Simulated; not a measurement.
Molecule: CSi, charge 0, multiplicity 3. 
Coordinates optimised at B3LYP-D3(BJ)/def2-TZVP:
```xyz
2

Si     0.0000     0.0000    -0.5141
C      0.0000     0.0000     1.1995
```
Charge 0, spin multiplicity 3.
Markedly spin-contaminated UHF reference, which strains HF, MP2 and, less, CCSD(T): [C]=[Si] (triplet). High T1 diagnostic, so coupled cluster is less sure: [C]=[Si] (triplet).

Wanted: enthalpy of formation at 298 K (from the atomisation energy, B3LYP-D3(BJ)/def2-TZVP harmonic zero-point and thermal terms from the program, and the atoms' enthalpies of formation in the G2/97 table, which holds older values for B and Si; no spin-orbit terms, and no core term in the frozen-core levels), in kcal/mol. Cores are frozen in the correlated levels unless marked. UHF or UKS for open shells. Spin-orbit coupling is left out. Non-relativistic. The coupled-cluster limit lacks core correlation, which all-electron functionals hold. Basis-set limits of correlation are two-point, X^-3; Hartree-Fock from the larger set (for Q and 5 zeta extrapolated as (X+1)exp(-9√X)).

| level | program | enthalpy of formation at 298 K (kcal/mol) |
|---|---|---|
| PBE-D3(BJ)/def2-TZVPD | unnamed code + dftd3 | 167.4 |
| PBE0-D4/def2-TZVP | unnamed code + dftd4 | 176.6 |
| PBE0/def2-QZVPP | unnamed code | 176.9 |
| HSE06-D4/def2-TZVPD | unnamed code + dftd4 | 176.2 |
| SCS-MP2/aug-cc-pV(D+d)Z | unnamed code | 204.8 |

Q: What does CCSD(T)/CBS(cc-pV(Q+d)Z,cc-pV(5+d)Z) give?

A: 178.7 kcal/mol, so SCS-MP2/aug-cc-pV(D+d)Z differs from it by 26.1 kcal/mol.
